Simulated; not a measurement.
Compare A (`NC1=NC1F`) with its isomer B (`NC1(F)C=N1`).

Program: an electronic-structure code. Geometries: PBE0-D4/def2-TZVP. ΔE: electronic, gas phase. CCSD(T)/CBS is the MP2 limit (def2-TZVPP, def2-QZVPP) plus CCSD(T) − MP2 in def2-TZVPP, frozen cores. Functionals use def2-TZVPP. One conformer a species, not always the lowest.

A:

Z-matrix (Å, degrees):
```
C
F 1 1.372
C 1 1.414 2 119.3
N 1 1.456 2 117.4 3 -60.5
H 1 1.087 2 109.4 3 157.0
N 3 1.328 1 152.5 2 75.5
H 6 1.003 3 119.9 1 -7.0
H 6 1.006 3 119.4 1 -168.9
```

B:

```xyz
8

N    -0.8718   -0.2586   -0.8747
C     0.2673   -0.2676   -0.0515
F     1.0882   -1.2767   -0.4425
C     0.8054    0.8310    0.6591
N     0.2413   -0.0286    1.4003
H    -1.5603    0.4005   -0.5408
H    -1.2849   -1.1824   -0.9228
H     1.3148    1.7824    0.7730
```

Problem. Which isomer does CCSD(T)/CBS put lower? Give the gap. (Best estimate.)

Solution. The calculation gave: A, by 8.5 kcal/mol.

Problem. Give E(B) − E(A) in kcal/mol with MP2/def2-TZVPP, CCSD/def2-TZVPP, B2PLYP, PBE-D4, LDA (SPW92), CCSD(T)/def2-SVP, ωB97M-V. (Best estimate.)

Solution. Computed: MP2/def2-TZVPP 9.8, CCSD/def2-TZVPP 8.6, B2PLYP 11.1, PBE-D4 12.7, LDA (SPW92) 13.4, CCSD(T)/def2-SVP 8.6, ωB97M-V 9.9. None reverses the order clearly.

Problem. Does the order hold for the free energy at 298.15 K (harmonic terms from PBE0-D4)? (Estimate.)

Solution. The calculation gave: Yes: G(B) − G(A) = +8.1 kcal/mol, for one conformer each.

Largest T1 diagnostic: 0.013.

From BLYP to BHLYP (50 % exact exchange), in def2-TZVPP and without D4, E(B) − E(A) moves by −1.3 kcal/mol. Leaving LDA and LC-ωPBE aside and taking each functional with its dispersion term where it has one, the values spread over 2.9 kcal/mol, from ωB97M-V to PBE-D4.

Wall-clock times of runs on species here (8 atoms): LC-wPBE/def2-TZVPP single point (2 runs), 1 to 2.5 s each; PBE0-D4/def2-TZVPP single point (2 runs), 1 to 2.9 s each; B97M-V/def2-TZVPP single point (2 runs), 2.7 to 8.5 s each; wB97M-V/def2-TZVPP single point (2 runs), 3.3 to 11 s each; PBE0-D4/def2-TZVP relaxation (2 runs), 13 to 26 s each; PBE0-D4/def2-TZVP vibrational analysis (2 runs), 39 s to 1.8 min each. They ran on 2 threads of AMD EPYC 9R45 or Arm Neoverse V1. The hosts were shared, and the program was a development build.
